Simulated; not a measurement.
Input file:

```yaml
crystal:
  periodic: [false, false, false]
  atoms:
    - {symbol: Ga, position_ang: [0.000000, 0.000000, 1.840547]}
    - {symbol: C, position_ang: [0.000000, 0.000000, -0.347787]}
    - {symbol: O, position_ang: [0.000000, 0.000000, -1.492760]}
basis:
  gaussian: {orbitals: cc-pVDZ}
total_charge: 1
magnetization: {spin_polarized: false, initial_magnetization: 2}
correlation: {method: ccsd_t, frozen_orbitals: {Ga: 20}}
```

```sh
$ dft run in.yaml --threads 1 --pin off --events-out ev --progress --plain --max-ram 2393MiB
```

Q: One thing in this input was set wrong on purpose, beside settings that are merely unusual. What is the gravest fault, and what does the program do?

A: Wrong frozen-orbital counts. How the run ends: refused.
```
Error: "frozen_orbitals" has no count for C
```

Time and hardware: the CCSD(T)/cc-pVDZ run behind this (3 atoms in its input) lasted 0.06 s of wall time on one thread of Intel Xeon Platinum 8259CL. The host was shared, and the program was a development build.
